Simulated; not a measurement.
For 1T (CdI2-type) TaSe2 (undistorted form, which takes a superstructure on cooling), PBE+SOC (PAW) gives:

```
Property                          Value
------------------------------  -------
equilibrium lattice constant a  3.495 Å
c axis length                   6.972 Å
```

### Question
What does HSE06 (PAW) give for the same quantities?

### Answer

- lattice constant a: 3.478 Å (drops by 0.5 %)
- lattice parameter c: 6.797 Å (shrinks, by a larger fraction than a)

Changes are worked out from the printed values.

Unless a cell is named, each level is at its own relaxed cell (PBE+SOC 24.58, HSE06 23.74 Å³/atom).

Levels without +SOC leave out spin–orbit coupling, which shifts energies and cells of such heavy elements.

Caveats: the cell comes from a level without a dispersion term, which matters for the spacing of layers, chains or molecules (PBE+SOC, HSE06); the relaxation could not lower the start's symmetry, so the cell can be a saddle point above a distorted one (PBE+SOC, HSE06). The program's density-functional and Hartree–Fock values are scalar-relativistic unless marked +SOC, with PAW data made under PBE.
